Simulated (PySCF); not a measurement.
Compound: 1-pentyne, C5H8.
Atom-mapped SMILES: `[CH:1]#[C:2][CH2:3][CH2:4][CH3:5]` (hydrogens: H6 on C1; H7, H8 on C3; H9, H10 on C4; H11, H12, H13 on C5)

Cartesian coordinates in Å at the PBE0-D3(BJ)/def2-SVP level; atoms count from 1:
```xyz
13
C5H8 angstrom
C      3.015    0.006   -0.374
C      1.830   -0.236   -0.429
C      0.398   -0.504   -0.476
C     -0.429    0.426    0.415
C     -1.917    0.125    0.346
H      4.067    0.218   -0.328
H      0.052   -0.421   -1.521
H      0.220   -1.554   -0.183
H     -0.070    0.337    1.453
H     -0.237    1.469    0.116
H     -2.133   -0.906    0.668
H     -2.493    0.803    0.993
H     -2.302    0.237   -0.680
```

Level: CAM-B3LYP/def2-SVPD in PySCF, non-relativistic, on one gas-phase PBE0-D3(BJ)/def2-SVP geometry that isn't relaxed in the solvent. The solvent is an IEF-PCM continuum (cavity from Bondi-type radii × 1.2), and excitations are vertical TDDFT with non-equilibrium linear response and a frozen core. Specific hydrogen bonds and non-electrostatic terms are outside this model.

Gas-phase singlets (H = HOMO, L = LUMO):

```json
{"state": "S1", "E (eV)": "6.518", "λ (nm)": "190", "f": "0.000", "leading configuration": "H→L+4 31%"}
{"state": "S2", "E (eV)": "6.786", "λ (nm)": "183", "f": "0.002", "leading configuration": "H→L+3 44%"}
{"state": "S3", "E (eV)": "6.800", "λ (nm)": "182", "f": "0.000", "leading configuration": "H-1→L+3 62%"}
{"state": "S4", "E (eV)": "7.477", "λ (nm)": "166", "f": "0.032", "leading configuration": "H→L 55%"}
{"state": "S5", "E (eV)": "7.516", "λ (nm)": "165", "f": "0.043", "leading configuration": "H-1→L 60%"}
```

Task: How does the list change in benzene (ε = 2.271)?

Result: 
```csv
state,E (eV),λ (nm),f,leading configuration,change by rank (eV)
S1,6.554,189,0.000,H→L+2 37%,+0.036
S2,6.806,182,0.003,H→L+3 45%,+0.020
S3,6.819,182,0.001,H-1→L+3 65%,+0.019
S4,7.468,166,0.048,H→L 61%,-0.009
S5,7.516,165,0.063,H-1→L 65%,0.000
```

Task: What are the lowest 5 singlets in chloroform (ε = 4.711)?

Result: 
```json
{"state": "S1", "E (eV)": "6.578", "λ (nm)": "188", "f": "0.000", "leading configuration": "H→L+2 45%", "change by rank (eV)": "+0.060"}
{"state": "S2", "E (eV)": "6.832", "λ (nm)": "181", "f": "0.003", "leading configuration": "H→L+3 46%", "change by rank (eV)": "+0.046"}
{"state": "S3", "E (eV)": "6.845", "λ (nm)": "181", "f": "0.001", "leading configuration": "H-1→L+3 66%", "change by rank (eV)": "+0.045"}
{"state": "S4", "E (eV)": "7.487", "λ (nm)": "166", "f": "0.051", "leading configuration": "H→L 67%", "change by rank (eV)": "+0.010"}
{"state": "S5", "E (eV)": "7.538", "λ (nm)": "164", "f": "0.065", "leading configuration": "H-1→L 70%", "change by rank (eV)": "+0.022"}
```

Task: The ground-state energy changes by -0.098 eV from gas to chloroform. By how much does the total energy of gas-phase S3 change?

Result: E(S3) = E(S0) + excitation energy, so it changes by -0.098 + 0.045 = -0.053 eV: it is lowered less than the ground state, which is what a blue shift means. This is the vertical state, with the slow part of the continuum still set for S0.

Task: How do the frontier levels move from gas to chloroform?

Result: 
```tsv
orbital	gas (eV)	solvent (eV)	change (eV)	Löwdin shares, gas	Löwdin shares, solvent
LUMO+2	2.21	2.27	+0.06	C1 12 %, C3 10 %, C2 10 %, H8 10 %	C2 23 %, C1 23 %, H6 11 %, C3 8 %
LUMO+1	1.91	1.95	+0.04	C1 33 %, C5 15 %, H6 10 %, C2 9 %	C1 31 %, C5 19 %, C2 8 %, H6 8 %
LUMO	1.33	1.44	+0.11	C5 19 %, C3 13 %, C4 11 %, C2 9 %	C1 17 %, C2 14 %, C5 14 %, C3 13 %
HOMO	-9.02	-9.12	-0.10	C1 41 %, C2 39 %, C3 9 %, H6 4 %	C1 40 %, C2 38 %, C3 10 %, H6 4 %
HOMO-1	-9.05	-9.15	-0.10	C1 41 %, C2 38 %, C3 7 %, C4 5 %	C1 40 %, C2 37 %, C3 8 %, C4 6 %
HOMO-2	-10.99	-10.81	+0.18	C4 28 %, C5 18 %, H10 12 %, H9 12 %	C4 28 %, C5 19 %, H9 12 %, H10 12 %
HOMO-3	-11.43	-11.27	+0.16	C4 26 %, C5 24 %, C3 11 %, H12 7 %	C4 26 %, C5 25 %, C3 10 %, H12 7 %
```

The HOMO–LUMO gap goes from 10.35 to 10.56 eV. Rows go by rank; for LUMO, LUMO+1 and LUMO+2 the atom shares or the degeneracy differ between the runs, so the row needn't follow one orbital.

Time and hardware: 3 timed runs behind this (TDDFT CAM-B3LYP/def2-SVPD; inputs of 13 atoms) took 39 to 68 s of wall time each, on one thread (processor not recorded).
